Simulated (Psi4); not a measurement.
**C2H3N3 (1H-1,2,4-triazole): PBE/def2-SVP**

Aim: the energy change on altering one bond length of C2H3N3 (1H-1,2,4-triazole) at PBE/def2-SVP, from 2 runs. 

Program for the calculation: Psi4 1.11.

2 further runs of the same task are left out: 1 that didn't finish, 1 set aside as unsound or not needed.

### 1 The molecule

The species is C2H3N3 (8 atoms), meant as a singlet with charge 0. SMILES: `c1nc[nH]n1`. The coordinates come from a PBE0-D4/def2-TZVP relaxation.

Bond lengths: C1–N2 1.355 Å, N2–C3 1.313 Å, C3–N4 1.340 Å, C1–N5 1.316 Å, N4–N5 1.340 Å, C1–H6 1.079 Å, C3–H7 1.080 Å, N4–H8 1.005 Å. Some angles: C1–N2–C3 102.7°, N2–C1–N5 115.0°, N2–C3–N4 109.8°, C3–N4–N5 110.5°, C1–N5–N4 102.0°, N2–C1–H6 123.3°, N5–C1–H6 121.6°, N2–C3–H7 126.7°, N4–C3–H7 123.6°, C3–N4–H8 129.4°.

### 2 Energy and gradient at PBE/def2-SVP

The input, job.dat:

```
memory 2200 mb

molecule {
  0 1
  C     -0.530960     1.103010    -0.164660
  N      0.765900     0.955480     0.199070
  C      0.902380    -0.348850     0.256780
  N     -0.258410    -0.940460    -0.057820
  N     -1.193820    -0.021370    -0.332430
  H     -1.000220     2.063970    -0.309960
  H      1.798670    -0.892590     0.514800
  H     -0.483540    -1.919190    -0.105790
  units angstrom
  symmetry c1
  no_reorient
  no_com
}

set {
  basis                def2-SVP
  reference            rks
  puream               true
  e_convergence        1e-09
  d_convergence        1e-08
  scf_type             pk
  dft_radial_points    99
  dft_spherical_points 590
}

energy_value, wavefunction = gradient('pbe', return_wfn=True)
oeprop(wavefunction, 'WIBERG_LOWDIN_INDICES', 'MAYER_INDICES', 'LOWDIN_CHARGES')
```

Run with:

```
$ psi4 -i job.dat -o job.out -n 1
```

job.out:

```text
[...]
  Running in c1 symmetry.
[...]
  Nuclear repulsion =  166.512759256757988
[...]
  Multiplicity = 1
[...]
  Nalpha       = 18
  Nbeta        = 18
[...]
    Number of basis functions: 85
[...]
   @RKS iter   1:  -241.52406782798357    2.75393e-01   8.39169e-03 ADIIS/DIIS
[...]
   @RKS iter  13:  -241.79975918999338   -7.38964e-13   1.49868e-09 DIIS
[...]
    Orbital Energies [Eh]
    ---------------------
    Doubly Occupied:
       1A    -14.084722     2A    -14.014774     3A    -13.983262
       4A     -9.960299     5A     -9.934083     6A     -0.999224
       7A     -0.816205     8A     -0.754413     9A     -0.586301
      10A     -0.565262    11A     -0.516232    12A     -0.424901
      13A     -0.424619    14A     -0.377231    15A     -0.277174
      16A     -0.272441    17A     -0.244956    18A     -0.228809
[...]
  @RKS Final Energy:  -241.79975918999338
   => Energetics <=
    Nuclear Repulsion Energy =            166.5127592567579882
    One-Electron Energy =                -656.5261475392994726
    Two-Electron Energy =                 280.6313809865817461
    DFT Exchange-Correlation Energy =     -32.4177518940336569
    Empirical Dispersion Energy =           0.0000000000000000
    VV10 Nonlocal Energy =                  0.0000000000000000
    Total Energy =                       -241.7997591899933809
[...]
 Multipole Moments:
 ------------------------------------------------------------------------------------
     Multipole            Electronic (a.u.)      Nuclear  (a.u.)        Total (a.u.)
 ------------------------------------------------------------------------------------
 L = 1.  Multiply by 2.5417464519 to convert [e a0] to [Debye]
 Dipole X            :          4.4355693           -4.2724440            0.1631253
 Dipole Y            :         -8.1791432            7.0537807           -1.1253625
 Dipole Z            :          1.3597246           -1.2972781            0.0624465
 Magnitude           :                                                    1.1388372
[...]
  -Total Gradient:
     Atom            X                  Y                   Z
    ------   -----------------  -----------------  -----------------
       1       -0.004784980700    -0.006964294374    -0.001234187532
       2       -0.010631754684    -0.016553136832    -0.002706970690
       3       -0.009819732895     0.001243004640    -0.002760262844
       4        0.007463608369     0.001763269202     0.002055934187
       5        0.019382451288     0.010955704169     0.005238378363
       6        0.005930490967    -0.011969638804     0.001834013459
       7       -0.010956101553     0.006946303118    -0.003159286149
       8        0.003415686001     0.014580184784     0.000732266090
[...]
```

Run time: 24 s. Hardware: 1 thread of Intel Xeon Platinum 8488C (Sapphire Rapids), shared host; peak memory 1.3 GiB.

### 3 The distorted shape, same level

The input, c2h3n3.xyz:

```xyz
8
C2H3N3
C     -1.606468     1.755474    -0.474273
N     -0.309608     1.607944    -0.110543
C     -0.173128     0.303614    -0.052833
N     -1.333918    -0.287996    -0.367433
N     -2.269328     0.631094    -0.642043
H     -2.075728     2.716434    -0.619573
H      1.798670    -0.892590     0.514800
H     -1.559048    -1.266726    -0.415403
```

The input, run.py:

```python
import psi4

psi4.set_memory('2200 MB')
psi4.set_num_threads(1)
psi4.set_output_file('output.dat', False)

with open('c2h3n3.xyz') as f:
    atoms = ''.join(f.readlines()[2:])
m = psi4.geometry('0 1\n' + atoms + 'symmetry c1')

psi4.set_options({
    'basis': 'def2-SVP',
    'puream': True,
    'e_convergence': 1e-09,
    'd_convergence': 1e-08,
    'scf_type': 'pk',
    'dft_radial_points': 99,
    'dft_spherical_points': 590,
})

e_tot = psi4.gradient("pbe")
print('gradient / Eh bohr^-1')
print(e_tot.np.round(6))
```

Run with:

```
$ python run.py
```

output.dat:

```text
[...]
  Running in c1 symmetry.
[...]
  Nuclear repulsion =  162.975303606750941
[...]
  Multiplicity = 1
[...]
  Nalpha       = 18
  Nbeta        = 18
[...]
    Number of basis functions: 85
[...]
   @RKS iter   1:  -241.09269014371071    5.05757e-01   9.82162e-03 DIIS/ADIIS
[...]
   @RKS iter  16:  -241.62478818303504   -3.16049e-11   7.15476e-09 DIIS
[...]
    Orbital Energies [Eh]
    ---------------------
    Doubly Occupied:
       1A    -14.100983     2A    -14.029116     3A    -14.008703
       4A    -10.001680     5A     -9.954653     6A     -1.014049
       7A     -0.832288     8A     -0.762519     9A     -0.592726
      10A     -0.577284    11A     -0.500457    12A     -0.436771
      13A     -0.411338    14A     -0.316163    15A     -0.287142
      16A     -0.266013    17A     -0.255277    18A     -0.247200
[...]
  @RKS Final Energy:  -241.62478818303504
   => Energetics <=
    Nuclear Repulsion Energy =            162.9753036067509413
    One-Electron Energy =                -648.9869358854630264
    Two-Electron Energy =                 276.5933857359397621
    DFT Exchange-Correlation Energy =     -32.2065416402626710
    Empirical Dispersion Energy =           0.0000000000000000
    VV10 Nonlocal Energy =                  0.0000000000000000
    Total Energy =                       -241.6247881830350366
[...]
 Multipole Moments:
 ------------------------------------------------------------------------------------
     Multipole            Electronic (a.u.)      Nuclear  (a.u.)        Total (a.u.)
 ------------------------------------------------------------------------------------
 L = 1.  Multiply by 2.5417464519 to convert [e a0] to [Debye]
 Dipole X            :         -1.6235905            1.4578676           -0.1657229
 Dipole Y            :          0.7964610           -1.6193221           -0.8228611
 Dipole Z            :         -0.4645401            0.4307688           -0.0337713
 Magnitude           :                                                    0.8400625
[...]
  -Total Gradient:
     Atom            X                  Y                   Z
    ------   -----------------  -----------------  -----------------
       1       -0.004360329882    -0.010186607286    -0.001066333511
       2       -0.021650717141     0.017029829285    -0.006286145534
       3       -0.037412856747    -0.006744022412    -0.010329800171
       4       -0.004514228650     0.012174122432    -0.001440912599
       5        0.019434747857     0.008653093850     0.005288034237
       6        0.005571882523    -0.012063630021     0.001735530740
       7        0.041080680637    -0.023642171839     0.011806534283
       8        0.001851720361     0.014777541964     0.000293369057
[...]
```

The script printed:

```text
gradient / Eh bohr^-1
[[-0.00436  -0.010187 -0.001066]
 [-0.021651  0.01703  -0.006286]
 [-0.037413 -0.006744 -0.01033 ]
 [-0.004514  0.012174 -0.001441]
 [ 0.019435  0.008653  0.005288]
 [ 0.005572 -0.012064  0.001736]
 [ 0.041081 -0.023642  0.011807]
 [ 0.001852  0.014778  0.000293]]
```

It took 26 s on 1 thread of Intel Xeon Platinum 8488C (Sapphire Rapids), shared host; peak memory 1.2 GiB.

### 4 Results

At PBE/def2-SVP:

```
                                                         quantity          value
                                        first shape: total energy  -241.79976 Eh
                                       first shape: dipole moment         2.89 D
                                         first shape: HOMO energy       -6.23 eV
                                         first shape: LUMO energy       -0.77 eV
                                       first shape: HOMO–LUMO gap        5.46 eV
                            first shape: largest force on an atom     1.176 eV/Å
                                    distorted shape: total energy  -241.62479 Eh
                                   distorted shape: dipole moment         2.14 D
                                     distorted shape: HOMO energy       -6.73 eV
                                     distorted shape: LUMO energy       -4.86 eV
                                   distorted shape: HOMO–LUMO gap        1.87 eV
                        distorted shape: largest force on an atom     2.512 eV/Å
energy change with the C3–H7 bond stretched from 1.080 to 2.375 Å       4.761 eV
```

In words: One bond (distorted shape) is far stretched, which a spin-restricted single reference describes badly; a broken-symmetry solution may lie lower. With the C3–H7 bond stretched from 1.080 to 2.375 Å the energy rises by 4.76 eV (459 kJ/mol). The first shape isn't relaxed at this level, so the change isn't measured from a minimum. A restricted reference can't describe the breaking bond well at this length. The largest force (first shape) is 1.18 eV/Å: the shape isn't a stationary point for this species at this level.
